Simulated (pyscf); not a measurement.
HO–Hf(OH)(OH)–OH (SMILES [OH][Hf]([OH])([OH])[OH]) → H₂O (SMILES O) + O=Hf(OH)–OH (SMILES [O]=[Hf]([OH])[OH]) (elimination; singlet surface; Hf–O, H–O broken, H–O formed). PySCF, gas phase, ωB97X-D3(BJ)/def2-SVP geometries. Energies in kcal/mol from the reactant's lowest minimum found.

```
level                   barrier  reaction energy
----------------------  -------  ---------------
ωB97X-D3(BJ)/def2-TZVP     49.9            +82.5
r²SCAN/def2-TZVP           45.7            +78.1
B3LYP-D3(BJ)/def2-TZVP     48.2            +78.5
PBE0-D3(BJ)/def2-TZVP      46.5            +78.1
M06-2X/def2-TZVP           50.5            +83.3
ωB97M-D3(BJ)/def2-TZVP     50.0            +80.3
```

On the product side the descent ends in an adduct with a Hf–O contact, 35.5 kcal/mol under the separated species and 2.9 kcal/mol under the saddle at ωB97X-D3(BJ)/def2-TZVP. At ωB97X-D3(BJ), r²SCAN, B3LYP-D3(BJ), PBE0-D3(BJ), M06-2X, ωB97M-D3(BJ) the saddle lies under the separated products, which points to a path from their complex (located at ωB97X-D3(BJ) alone), and parting the products costs more than the saddle. What is counted as broken (Hf–O) persists as a longer contact in the product adduct; parting that adduct is a step of its own. At the saddle there is also a short H–Hf contact that neither side keeps. This is the saddle that the search found; another between the same sides may lie lower. Elements past Kr carry the def2 core potentials, without spin-orbit coupling.
